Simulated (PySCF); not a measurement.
Molecule: SMILES CCNC(C)=O, C$_{4}$H$_{9}$NO.

Numbering as in the mapped SMILES `[CH3:1][CH2:2][NH:3][C:4]([CH3:5])=[O:6]`. Each H is labelled by its parent atom.

Geometry PBE0-D3(BJ)/def2-SVP throughout; GIAO in PySCF 2.14.0 with density-fitted response routines, gas phase, one conformer, non-relativistic; equivalent atoms averaged; basis pcSseg-1.

For orientation, BP86 gives these shifts δ (against TMS, NH3, H2O at the same level): C4 162.8, C2 35.5, C5 23.6, C1 18.1, N3 145.9, O6 406.4, H(N3) 4.48, H(C5) 1.73, H(C1) 0.96 ppm.

A run gave: C4 167.6, C2 34.6, C5 23.2, C1 16.5, N3 158.0, O6 427.0, H(N3) 4.64, H(C5) 1.73, H(C1) 0.92 ppm (shifts δ (against TMS, NH3, H2O at the same level)).

Question: Which functional was used in that run?
A. LDA
B. PBE0
C. PBE
D. HF

Answer: A. O6 tells them apart best: LDA gives 427.0, HF gives 397.2, PBE0 gives 413.4, PBE gives 410.2 ppm.

Time and hardware: 4 timed runs behind this (inputs of 15 atoms) needed 5.6 to 21 s of wall time each, on one thread (processor not recorded). Among them: HF/pcSseg-1 NMR shielding, 5.6 s; PBE0/pcSseg-1 NMR shielding, 21 s. The times give a sense of scale, and aren't a controlled comparison.
